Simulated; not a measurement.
Consider the substitution at a C–O bond: `CCOC(O)F` + HCl → `OC(F)Cl` + `CCO`.

Computed with an electronic-structure code on PBE0-D4/def2-TZVP structures; ΔE is electronic, products minus reactants. CCSD(T)/CBS adds triple-zeta CCSD(T) − MP2 to the extrapolated MP2 energy (def2 sets, frozen cores). This one scheme is used for every species. Functionals use def2-TZVPP. One conformer a species, not always the lowest.

CCSD(T)/CBS gives +29.1 kJ/mol.

Question: Another level gave +24.5 kJ/mol. Which?
A. r2SCAN/def2-TZVPP
B. CCSD(T)/def2-TZVPP
C. MP2/def2-TZVPP
D. PBE/def2-TZVPP

Answer: A. r2SCAN 24.5, CCSD(T)/def2-TZVPP 34.8, MP2/def2-TZVPP 30.6, PBE 16.3 kJ/mol.

Largest T1 diagnostic among the species: 0.011.

The D4 term adds +4.6 kJ/mol with B3LYP and +3.0 kJ/mol with PBE0; it sums over pairs of atoms, weighted by their polarisabilities, and B3LYP, whose exchange is more repulsive, gets the larger term. From PBE to PBE0 (25 % exact exchange), in def2-TZVPP and without D4, ΔE moves by +6.4 kJ/mol.

B3LYP here is the variant with VWN-RPA as its local correlation; programs differ in this.

CCSD(T)/CBS has its own doubt, a few kJ/mol and more with outer-core shells, so smaller differences from it don't rank the levels.

Wall times of runs on species here (2 to 13 atoms): PBE0-D4/def2-TZVPP single point (4 runs), 0.2 to 2.2 s each on 2 threads, plus one NVIDIA H100 GPU for one of the runs; PBE0-D4/def2-TZVP vibrational analysis (3 runs), 1.5 to 63 s each on 2 threads. They ran on AMD EPYC 7R13 or Arm Neoverse V2 (where recorded). Some hosts and some GPUs were shared with other jobs. The program was a development build.
